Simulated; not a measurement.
Input file for the program: R-CAM-B3LYP/def2-TZVPPD on C2H4 (SMILES C=C). Files ending in .json are basis or fitting sets from the Basis Set Exchange.

Input:
```yaml
crystal:
  periodic: [false, false, false]
  atoms:
    - {symbol: C, position_ang: [-0.08697632, 0.63684179, 0.22296924]}
    - {symbol: C, position_ang: [-0.22787130, -0.67842542, 0.12584609]}
    - {symbol: H, position_ang: [0.88242362, 1.11359623, 0.13936012]}
    - {symbol: H, position_ang: [-0.93663063, 1.29079765, 0.37916709]}
    - {symbol: H, position_ang: [-1.19858723, -1.15424217, 0.19865868]}
    - {symbol: H, position_ang: [0.62046729, -1.33145077, -0.04106351]}
basis:
  gaussian:
    orbitals: def2-TZVPPD.json
hamiltonian:
  xc: {name: CAM-B3LYP}
scf: {lower_state_search: off}
```

Q: Predict the final total energy.

A: -78.5694 hartree.
